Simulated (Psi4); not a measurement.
# CCSD(T)/def2-TZVP (ints tolerance 1e-12, sweep point 6) run of BH2Cl (SMILES BCl)

Aim: the vertical ionisation energy of BH2Cl at CCSD(T)/def2-TZVP (ints tolerance 1e-12, sweep point 6), from 2 runs. The job is set up through a Python script.

The results are computed with Psi4 1.11.

4 further runs of the same task are left out: 2 that didn't finish, 2 set aside as unsound or not needed.

## Step 1: The system as given

BH2Cl: 4 atoms, total charge 0, spin state singlet. SMILES: `BCl`. Geometry: relaxed at PBE0-D4/def2-TZVP.

Bond lengths: B1–Cl2 1.733 Å, B1–H3 1.190 Å, B1–H4 1.190 Å. Angles: Cl2–B1–H3 118.1°, Cl2–B1–H4 118.1°, H3–B1–H4 123.7°.

## Step 2: A single-point energy at CCSD(T)/def2-TZVP (ints tolerance 1e-12, sweep point 6)

File job.py:

```python
import psi4

psi4.set_memory(1600000000)
psi4.set_num_threads(1)
psi4.core.set_output_file('bclh2.out', False)

m = psi4.geometry("""
0 1
B     -0.22053104     0.04100706    -0.14229638
Cl     2.57947616    -0.74700874     1.36287048
H     -2.09041504    -1.05730177     0.45429016
H     -0.16365028     1.64935296    -1.71322570
units bohr
symmetry c1
""")

psi4.set_options({
    'basis': 'def2-TZVP',
    'puream': True,
    'scf_type': 'direct',
    'num_frozen_docc': 6,
    'ints_tolerance': 1e-12,
    'maxiter': 60,
})

result, w = psi4.energy('ccsd(t)', molecule=m, return_wfn=True)
print(f'total energy {result:.8f} hartree = {result * 27.211386:.5f} eV')
for k, v in sorted(psi4.core.scalar_variables().items()):
    print(f'{k:45s} {v:18.10f}')
```

On the command line:

```sh
$ python job.py
```

bclh2.out:

```text
[...]
  Running in c1 symmetry.
[...]
  Nuclear repulsion =   37.783015980830257
[...]
  Multiplicity = 1
[...]
  Nalpha       = 12
  Nbeta        = 12
[...]
    Number of basis functions: 80
[...]
   @DF-RHF iter   1:  -485.37725799852029   -5.40882e-01   1.96861e-03 DIIS/ADIIS
[...]
   @RHF iter  15:  -485.39000793581943   -5.17275e-12   7.27575e-09 DIIS
[...]
    Orbital Energies [Eh]
    ---------------------
    Doubly Occupied:
       1A   -104.836739     2A    -10.566914     3A     -8.033611
       4A     -8.032758     5A     -8.032370     6A     -7.663904
       7A     -1.118525     8A     -0.706906     9A     -0.566365
      10A     -0.543270    11A     -0.488173    12A     -0.439372
[...]
  @RHF Final Energy:  -485.39000793581943
   => Energetics <=
    Nuclear Repulsion Energy =             37.7830159808302568
    One-Electron Energy =                -744.2882324856097966
    Two-Electron Energy =                 221.1152085689601563
    Total Energy =                       -485.3900079358194262
[...]
 Multipole Moments:
 ------------------------------------------------------------------------------------
     Multipole            Electronic (a.u.)      Nuclear  (a.u.)        Total (a.u.)
 ------------------------------------------------------------------------------------
 L = 1.  Multiply by 2.5417464519 to convert [e a0] to [Debye]
 Dipole X            :          1.9659821           -2.2620037           -0.2960216
 Dipole Y            :         -0.5531494            0.6365030            0.0833536
 Dipole Z            :          1.0566553           -1.2158337           -0.1591783
 Magnitude           :                                                    0.3462865
[...]
      * MP2 total energy                      = -485.676156513766614
[...]
      * CCSD total energy                     = -485.708138891811871
[...]
      * CCSD(T) total energy                  = -485.720319524961383
```

The script printed:

```text
total energy -485.72031952 hartree = -13217.12310 eV
(T) CORRECTION ENERGY                              -0.0121806331
CC D1 DIAGNOSTIC                                    0.0363771497
CC D2 DIAGNOSTIC                                    0.1491255708
CC NEW D1 DIAGNOSTIC                                0.0363771497
CC T1 DIAGNOSTIC                                    0.0119844696
CCSD CORRELATION ENERGY                            -0.3181309560
CCSD DOUBLES ENERGY                                -0.3181309560
CCSD ITERATIONS                                    13.0000000000
CCSD OPPOSITE-SPIN CORRELATION ENERGY              -0.2570723450
CCSD SAME-SPIN CORRELATION ENERGY                  -0.0610586110
CCSD SINGLES ENERGY                                 0.0000000000
CCSD TOTAL ENERGY                                -485.7081388918
CCSD(T) CORRELATION ENERGY                         -0.3303115891
CCSD(T) TOTAL ENERGY                             -485.7203195250
CURRENT CORRELATION ENERGY                         -0.3303115891
CURRENT ENERGY                                   -485.7203195250
CURRENT REFERENCE ENERGY                         -485.3900079358
DD SOLVATION ENERGY                                 0.0000000000
HF KINETIC ENERGY                                 485.4077183470
HF POTENTIAL ENERGY                              -970.7977262828
HF TOTAL ENERGY                                  -485.3900079358
HF VIRIAL RATIO                                     1.9999635144
MP2 CORRELATION ENERGY                             -0.2861485779
MP2 DOUBLES ENERGY                                 -0.2861485779
MP2 OPPOSITE-SPIN CORRELATION ENERGY               -0.2230796749
MP2 SAME-SPIN CORRELATION ENERGY                   -0.0630689030
MP2 SINGLES ENERGY                                 -0.0000000000
MP2 TOTAL ENERGY                                 -485.6761565138
NUCLEAR REPULSION ENERGY                           37.7830159808
ONE-ELECTRON ENERGY                              -744.2882324856
PCM POLARIZATION ENERGY                             0.0000000000
PE ENERGY                                           0.0000000000
SCF ITERATION ENERGY                             -485.3900079358
SCF ITERATIONS                                     15.0000000000
SCF TOTAL ENERGY                                 -485.3900079358
TWO-ELECTRON ENERGY                               221.1152085690
```

Run time: 9.6 s. Hardware: 1 thread of Intel Xeon 6975P-C (Granite Rapids), shared host; peak memory 0.52 GiB.

## Step 3: The doublet cation at the same level

File calc.py:

```python
import psi4

psi4.set_memory('1600 MB')
psi4.set_num_threads(1)
psi4.core.set_output_file('bclh2.out', False)

geom = psi4.geometry("""
1 2
B     -0.22053104     0.04100706    -0.14229638
Cl     2.57947616    -0.74700874     1.36287048
H     -2.09041504    -1.05730177     0.45429016
H     -0.16365028     1.64935296    -1.71322570
units bohr
symmetry c1
""")

psi4.set_options({
    'basis': 'def2-TZVP',
    'reference': 'uhf',
    'puream': True,
    'scf_type': 'direct',
    'num_frozen_docc': 6,
    'ints_tolerance': 1e-12,
    'maxiter': 150,
})

E, wfn = psi4.energy('ccsd(t)', return_wfn=True)
print('E =', round(E, 9))
```

On the command line:

```sh
$ python calc.py
```

bclh2.out:

```text
[...]
  Running in c1 symmetry.
[...]
  Nuclear repulsion =   37.783015980830257
[...]
  Multiplicity = 2
[...]
  Nalpha       = 12
  Nbeta        = 11
[...]
    Number of basis functions: 80
[...]
   @DF-UHF iter   1:  -484.93950900186246   -1.03133e-01   2.52985e-03 ADIIS/DIIS
[...]
   @UHF iter  21:  -484.99684852726108   -6.13909e-12   9.66532e-09 DIIS
[...]
   @S^2 Observed:                7.652324602E-01
[...]
    Orbital Energies [Eh]
    ---------------------
    Alpha Occupied:
       1A   -105.242481     2A    -10.966665     3A     -8.451432
       4A     -8.428664     5A     -8.427971     6A     -7.931908
       7A     -1.509603     8A     -1.006829     9A     -0.926891
      10A     -0.846100    11A     -0.839963    12A     -0.769887
    Alpha Virtual:
      13A     -0.171423    14A     -0.063885    15A     -0.041627
      16A     -0.011901    17A      0.008969    18A      0.039184
      19A      0.059681    20A      0.065596    21A      0.161982
      22A      0.172809    23A      0.184744    24A      0.239612
      25A      0.239688    26A      0.290776    27A      0.368794
[...]
  @UHF Final Energy:  -484.99684852726108
   => Energetics <=
    Nuclear Repulsion Energy =             37.7830159808302568
    One-Electron Energy =                -736.0404228812988094
    Two-Electron Energy =                 213.2605583732075445
    Total Energy =                       -484.9968485272610224
  UHF NO Occupations:
  HONO-2 :   10  A 1.9977598
  HONO-1 :   11  A 1.9957299
[...]
 Multipole Moments:
 ------------------------------------------------------------------------------------
     Multipole            Electronic (a.u.)      Nuclear  (a.u.)        Total (a.u.)
 ------------------------------------------------------------------------------------
 L = 1.  Multiply by 2.5417464519 to convert [e a0] to [Debye]
 Dipole X            :          1.7983304           -2.2620037           -0.4636733
 Dipole Y            :         -0.5060162            0.6365030            0.1304868
 Dipole Z            :          0.9665839           -1.2158337           -0.2492498
 Magnitude           :                                                    0.5423515
[...]
      * MP2 total energy                      = -485.244960987249385
[...]
      * CCSD total energy                     = -485.286804599561833
[...]
      * CCSD(T) total energy                     = -485.298596194064203
```

On the terminal:

```text
E = -485.298596194
```

Wall time 19 s (1 thread of Intel Xeon 6975P-C (Granite Rapids), shared host); peak memory 0.57 GiB.

## Step 4: Summary of results

Level: CCSD(T)/def2-TZVP (ints tolerance 1e-12, sweep point 6), 6 core orbitals frozen.

| quantity | value |
| --- | --- |
| singlet BH2Cl: total energy | -485.72032 Eh |
| singlet BH2Cl: HOMO energy (Hartree–Fock orbitals) | -11.96 eV |
| singlet BH2Cl: LUMO energy (Hartree–Fock orbitals) | 1.71 eV |
| singlet BH2Cl: HOMO–LUMO gap (Hartree–Fock orbitals) | 13.67 eV |
| singlet BH2Cl: correlation energy (6 core orbitals frozen) | -330.3 mEh |
| singlet BH2Cl: (T) correction | -12.18 mEh |
| singlet BH2Cl: T1 diagnostic | 0.012 |
| doublet cation: total energy | -485.29860 Eh |
| doublet cation: HOMO energy (Hartree–Fock orbitals) (highest over α and β) | -20.95 eV |
| doublet cation: LUMO energy (Hartree–Fock orbitals) (lowest over α and β) | -9.41 eV |
| doublet cation: correlation energy (6 core orbitals frozen) | -301.7 mEh |
| doublet cation: (T) correction | -11.79 mEh |
| doublet cation: ⟨S²⟩ of the reference determinant | 0.765 |
| doublet cation: T1 diagnostic | 0.062 |
| vertical ionisation energy (to the doublet cation) | 11.476 eV |

In words: The vertical ionisation energy comes to 11.48 eV (1107 kJ/mol). The triples (singlet BH2Cl) make up 3.7 % of the correlation energy. The T1 diagnostic (doublet cation) of 0.062 is above the customary mark for such species, so a single reference may not serve. The triples (doublet cation) make up 3.9 % of the correlation energy.
